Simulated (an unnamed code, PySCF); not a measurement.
Gas-phase reaction (SMILES): C[SiH3] [methylsilane] + [H][H] (H2) → C (CH4) + [SiH4] (SiH4); energy of full hydrogenation.

Each molecule is optimised on its own at B3LYP-D3(BJ)/def2-TZVP (unnamed code). Valence correlation only, unless marked. No spin-orbit coupling. Non-relativistic. CBS marks a two-point X^-3 extrapolation of the correlation energy; Hartree-Fock from the larger set. [CCSD(T)-MP2]/basis is that difference in the basis named. Thermal terms are rigid-rotor harmonic-oscillator values from B3LYP-D3(BJ) frequencies (PySCF) at 298.15 K and 1 atm. 1 Eh = 627.5095 kcal/mol.

```tsv
species	E, RI-MP2/CBS(def2-TZVPPD,def2-QZVPPD)+[CCSD(T)-MP2]/def2-TZVPPD (unnamed code) (Eh)	E, wB97X-V/def2-TZVPD (unnamed code) (Eh)	H - E (Eh)	G - E (Eh)
C[SiH3]	-330.73694	-331.17157	0.06602	0.03705
[H][H] (H2)	-1.17532	-1.17238	0.01336	-0.00144
C (CH4)	-40.46135	-40.51531	0.04840	0.02728
[SiH4] (SiH4)	-291.46147	-291.83995	0.03520	0.01198
```

Q: Work out ΔE and ΔH, ΔG, ΔS and the equilibrium constant at 298.15 K at the first level, then ΔH at the second.

A: 
1. ΔE = [(-40.46135) + (-291.46147)] - [(-330.73694) + (-1.17532)] = -0.01056 Eh = -6.6 kcal/mol at RI-MP2/CBS(def2-TZVPPD,def2-QZVPPD)+[CCSD(T)-MP2]/def2-TZVPPD.
2. The terms H - E add up to 0.00422 Eh, so ΔH = (-0.01056 + (0.00422))×627.5095 = -4.0 kcal/mol.
3. The terms G - E add up to 0.00365 Eh, so ΔG = -4.3 kcal/mol, and ΔS = (0.00422 - (0.00365))×627509.5/298.15 = 1.2 cal/(mol K).
4. log10 K = -ΔG/(RT ln 10) = 3.2, with RT ln 10 = 1.3642 kcal/mol.
5. At wB97X-V/def2-TZVPD the same steps give ΔE = -7.1 and ΔH = -4.4 kcal/mol.
6. Tabulated enthalpies of formation (C[SiH3] -7.0 kcal/mol, G2/97 table; [H][H] (H2) 0.0 kcal/mol, zero by definition; C (CH4) -17.8 kcal/mol, ATcT 1.112; [SiH4] (SiH4) 8.2 kcal/mol, G2/97 table) give ΔH = -2.6, so the errors are -1.4 and -1.8 kcal/mol; the tables hold anharmonic motion, scalar relativity, which both levels lack, and core correlation, which the frozen-core level lacks. G2/97 and CRC values are older and not checked against later work.
